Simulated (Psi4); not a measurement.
# CH4 (methane) at PBE/2ZaPa-NR (sweep point 1)

What is the vertical electron affinity of CH4 (methane) at PBE/2ZaPa-NR (sweep point 1)? 

Program for the calculation: Psi4 1.11.

## Step 1: Starting point

CH4: 5 atoms, total charge 0, spin state singlet. As SMILES, `C`. The coordinates come from a PBE0-D4/def2-TZVP relaxation.

Bond lengths: C1–H2 1.090 Å, C1–H3 1.090 Å, C1–H4 1.090 Å, C1–H5 1.090 Å. Angles: H2–C1–H3 109.5°, H2–C1–H4 109.5°, H2–C1–H5 109.5°, H3–C1–H4 109.5°, H3–C1–H5 109.5°, H4–C1–H5 109.5°.

## Step 2: The energy at PBE/2ZaPa-NR (sweep point 1)

The input, ch4.inp:

```
memory 1600 mb

molecule geom {
  0 1
  C      0.000000     0.000000     0.000000
  H      0.159000    -0.243200     1.050200
  H     -1.006700     0.395200    -0.132900
  H      0.119700    -0.899500    -0.603300
  H      0.728100     0.747400    -0.313900
  symmetry c1
}

set basis 2ZaPa-NR
set puream true
set scf_type pk
set dft_radial_points 99
set dft_spherical_points 590

energy("pbe")
print_variables()
```

Command:

```
psi4 ch4.inp ch4.out -n 1
```

ch4.out:

```text
[...]
  Running in c1 symmetry.
[...]
  Nuclear repulsion =   13.439764271567618
[...]
  Multiplicity = 1
[...]
  Nalpha       = 5
  Nbeta        = 5
[...]
    Number of basis functions: 42
[...]
   @RKS iter   1:   -40.09935168249871   -1.52518e-01   1.92941e-02 ADIIS/DIIS
[...]
   @RKS iter   6:   -40.44595521673894   -4.09854e-08   1.91195e-07 DIIS
[...]
    Orbital Energies [Eh]
    ---------------------
    Doubly Occupied:
       1A     -9.874945     2A     -0.626193     3A     -0.344894
       4A     -0.344877     5A     -0.344868
[...]
  @RKS Final Energy:   -40.44595521673894
   => Energetics <=
    Nuclear Repulsion Energy =             13.4397642715676184
    One-Electron Energy =                 -79.8167780980262478
    Two-Electron Energy =                  32.7595034762059143
    DFT Exchange-Correlation Energy =      -6.8284448664862198
    Empirical Dispersion Energy =           0.0000000000000000
    VV10 Nonlocal Energy =                  0.0000000000000000
    Total Energy =                        -40.4459552167389447
[...]
 Multipole Moments:
 ------------------------------------------------------------------------------------
     Multipole            Electronic (a.u.)      Nuclear  (a.u.)        Total (a.u.)
 ------------------------------------------------------------------------------------
 L = 1.  Multiply by 2.5417464519 to convert [e a0] to [Debye]
 Dipole X            :         -0.0000544            0.0000702            0.0000158
 Dipole Y            :          0.0000743           -0.0000702            0.0000041
 Dipole Z            :         -0.0000534            0.0000702            0.0000168
 Magnitude           :                                                    0.0000234
[...]
```

It took 6.6 s on 1 thread of Intel Xeon Platinum 8259CL at 2.50GHz (Skylake/Cascade Lake), shared host; peak memory 0.59 GiB.

## Step 3: The doublet anion

The input, calc.dat:

```
memory 1.6 GB

molecule {
  -1 2
  C      0.000000     0.000000     0.000000
  H      0.159000    -0.243200     1.050200
  H     -1.006700     0.395200    -0.132900
  H      0.119700    -0.899500    -0.603300
  H      0.728100     0.747400    -0.313900
  symmetry c1
}

set {
  reference            uks
  puream               true
  scf_type             pk
  dft_radial_points    99
  dft_spherical_points 590
  maxiter              100
}

e = energy('pbe/2ZaPa-NR')
```

Command:

```
psi4 -n 1 calc.dat calc.out
```

calc.out:

```text
[...]
  Running in c1 symmetry.
[...]
  Nuclear repulsion =   13.439764271567618
[...]
  Multiplicity = 2
[...]
  Nalpha       = 6
  Nbeta        = 5
[...]
    Number of basis functions: 42
[...]
   @UKS iter   1:   -39.91798920044378    2.88448e-02   2.14177e-02 ADIIS/DIIS
[...]
   @UKS iter   8:   -40.42037504203488   -3.56096e-09   1.31583e-07 DIIS
[...]
   @S^2 Observed:                7.500769991E-01
[...]
    Orbital Energies [Eh]
    ---------------------
    Alpha Occupied:
       1A     -9.719946     2A     -0.473585     3A     -0.192975
       4A     -0.192957     5A     -0.192949     6A      0.071714
    Alpha Virtual:
       7A      0.100721     8A      0.100723     9A      0.100724
      10A      0.201559    11A      0.201562    12A      0.201566
      13A      0.228091    14A      0.303657    15A      0.303659
      16A      0.303673    17A      0.434871    18A      0.727341
      19A      0.727357    20A      0.727361    21A      0.857327
      22A      0.857332    23A      0.857351    24A      1.068683
      25A      1.092462    26A      1.092482    27A      1.170983
[...]
  @UKS Final Energy:   -40.42037504203488
   => Energetics <=
    Nuclear Repulsion Energy =             13.4397642715676184
    One-Electron Energy =                 -81.3127120755213610
    Two-Electron Energy =                  34.3621556804911137
    DFT Exchange-Correlation Energy =      -6.9095829185722524
    Empirical Dispersion Energy =           0.0000000000000000
    VV10 Nonlocal Energy =                  0.0000000000000000
    Total Energy =                        -40.4203750420348769
[...]
 Multipole Moments:
 ------------------------------------------------------------------------------------
     Multipole            Electronic (a.u.)      Nuclear  (a.u.)        Total (a.u.)
 ------------------------------------------------------------------------------------
 L = 1.  Multiply by 2.5417464519 to convert [e a0] to [Debye]
 Dipole X            :         -0.0001602            0.0000702           -0.0000900
 Dipole Y            :          0.0000416           -0.0000702           -0.0000286
 Dipole Z            :         -0.0001609            0.0000702           -0.0000908
 Magnitude           :                                                    0.0001310
[...]
```

Wall time 11 s (1 thread of Intel Xeon Platinum 8259CL at 2.50GHz (Skylake/Cascade Lake), shared host); peak memory 0.59 GiB.

## Step 4: What came out

At PBE/2ZaPa-NR (sweep point 1):

```
                                         quantity         value
                        singlet CH4: total energy  -40.44596 Eh
                       singlet CH4: dipole moment        0.00 D
                         singlet CH4: HOMO energy      -9.38 eV
                         singlet CH4: LUMO energy      -0.34 eV
                       singlet CH4: HOMO–LUMO gap       9.05 eV
                      doublet anion: total energy  -40.42038 Eh
doublet anion: HOMO energy (highest over α and β)       1.95 eV
 doublet anion: LUMO energy (lowest over α and β)       2.61 eV
                              doublet anion: ⟨S²⟩         0.750
vertical electron affinity (to the doublet anion)     -0.696 eV
```

**Reading.** The anion lies 0.70 eV (67.2 kJ/mol) above the neutral: the electron isn't bound at this level, and such a value depends on the basis. Without diffuse functions anions come out too high. The HOMO (doublet anion) lies at positive energy, 1.95 eV, as semi-local functionals often give for anions; only total energies tell whether the electron is bound.
